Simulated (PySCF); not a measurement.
**PBE0/STO-6G run of AlHCl2 (SMILES [H][Al]([Cl])[Cl])**

What is the vertical ionisation energy of AlHCl2 at PBE0/STO-6G? 

Program for the calculation: PySCF 2.14.0.

11 further runs of the same task are left out: 11 set aside as unsound or not needed.

### Step 1. The system as given

AlHCl2 has 4 atoms, charge 0, and is taken as a singlet. SMILES: `[H][Al]([Cl])[Cl]`. The shape comes from GFN2-xTB, which is rough for such elements, and wasn't checked as a minimum.

Bond lengths: Al1–Cl2 2.022 Å, Al1–Cl3 2.023 Å, Al1–H4 1.522 Å. Angles: Cl2–Al1–Cl3 124.1°, Cl2–Al1–H4 118.0°, Cl3–Al1–H4 117.9°.

### Step 2. A single-point energy at PBE0/STO-6G

File job.py:

```python
from pyscf import gto, dft

molecule = gto.M(
    atom='''
Al    -0.047750    -0.080660    -0.000420
Cl     1.971850    -0.182600     0.014280
Cl    -1.095680     1.649890    -0.015830
H     -0.828410    -1.386630     0.001980
''',
    charge=0,
    spin=0,
    basis='sto-6g',
    verbose=3,
    max_memory=1860,
)

mf = dft.RKS(molecule)
mf.xc = 'pbe0'
mf.grids.level = 5
mf.conv_tol = 1e-10
mf.kernel()
if not mf.converged:
    mf = mf.newton().run(mf.mo_coeff, mf.mo_occ)

e_final = mf.e_tot
print('Final energy', e_final)
```

The run is started by

```
$ OMP_NUM_THREADS=1 python job.py
```

What it wrote:

```text
converged SCF energy = -1159.0892563054
Final energy -1159.089256305395
```

Wall time 3.6 s (1 thread of Arm Neoverse V2, shared host); peak memory 0.23 GiB.

### Step 3. The doublet cation at the same level

File start.xyz:

```xyz
4

Al    -0.047750    -0.080660    -0.000420
Cl     1.971850    -0.182600     0.014280
Cl    -1.095680     1.649890    -0.015830
H     -0.828410    -1.386630     0.001980
```

File run.py:

```python
from pyscf import gto, dft

mol = gto.M(
    atom='start.xyz',
    verbose=4,
    basis='sto-6g',
    max_memory=1860,
    spin=1,
    charge=1,
)

mf = dft.UKS(mol, xc='pbe0')
mf.grids.level = 5
mf.conv_tol = 1e-10
mf.kernel()
if not mf.converged:
    mf = mf.newton().run(mf.mo_coeff, mf.mo_occ)

energy = mf.e_tot
print('E(%s) = %.9f' % ('PBE0', energy))
```

The run is started by

```
$ OMP_NUM_THREADS=1 python run.py
```

What it wrote:

```text
PySCF version 2.14.0

[INPUT] num. atoms = 4
[INPUT] num. electrons = 47
[INPUT] charge = 1
[INPUT] spin (= nelec alpha-beta = 2S) = 1
[INPUT] symmetry False subgroup None
[INPUT] Mole.unit = angstrom
[INPUT] Symbol           X                Y                Z      unit          X                Y                Z       unit  Magmom
[INPUT]  1 Al    -0.047750000000  -0.080660000000  -0.000420000000 AA   -0.090234422448  -0.152425309207  -0.000793684972 Bohr   0.0
[INPUT]  2 Cl     1.971850000000  -0.182600000000   0.014280000000 AA    3.726256458724  -0.345063990346   0.026985289059 Bohr   0.0
[INPUT]  3 Cl    -1.095680000000   1.649890000000  -0.015830000000 AA   -2.070535120163   3.117840235659  -0.029914364552 Bohr   0.0
[INPUT]  4 H     -0.828410000000  -1.386630000000   0.001980000000 AA   -1.565468018851  -2.620350936106   0.003741657727 Bohr   0.0

[... 40 lines left out ...]
WARN: HOMO -0.389544179579693 >= LUMO -0.389544179579692
[... 46 lines left out ...]
converged SCF energy = -1158.72602809502  <S^2> = 0.7556718  2S+1 = 2.0056638
E(PBE0) = -1158.726028095
```

Run time: 6.3 s. Hardware: 1 thread of Arm Neoverse V2, shared host; peak memory 0.24 GiB.

### Step 4. Summary of results

At PBE0/STO-6G:

| quantity | value |
| --- | --- |
| singlet AlHCl2: total energy | -1159.08926 Eh |
| singlet AlHCl2: dipole moment | 1.82 D |
| singlet AlHCl2: HOMO energy | -7.03 eV |
| singlet AlHCl2: LUMO energy | 2.77 eV |
| singlet AlHCl2: HOMO–LUMO gap | 9.80 eV |
| doublet cation: total energy | -1158.72603 Eh |
| doublet cation: HOMO energy (highest over α and β) | -14.25 eV |
| doublet cation: LUMO energy (lowest over α and β) | -12.71 eV |
| doublet cation: ⟨S²⟩ | 0.756 |
| vertical ionisation energy (to the doublet cation) | 9.884 eV |

**Reading.** Removing an electron at fixed nuclei costs 9.88 eV (954 kJ/mol). −ε(HOMO) before ionisation, 7.03 eV, is 2.85 eV below this ionisation energy. In a minimal basis such a difference can be off by several eV, whatever the method. Mulliken charges (singlet AlHCl2) run from -0.41 on Cl3 to +1.02 on Al1; they depend strongly on the basis.
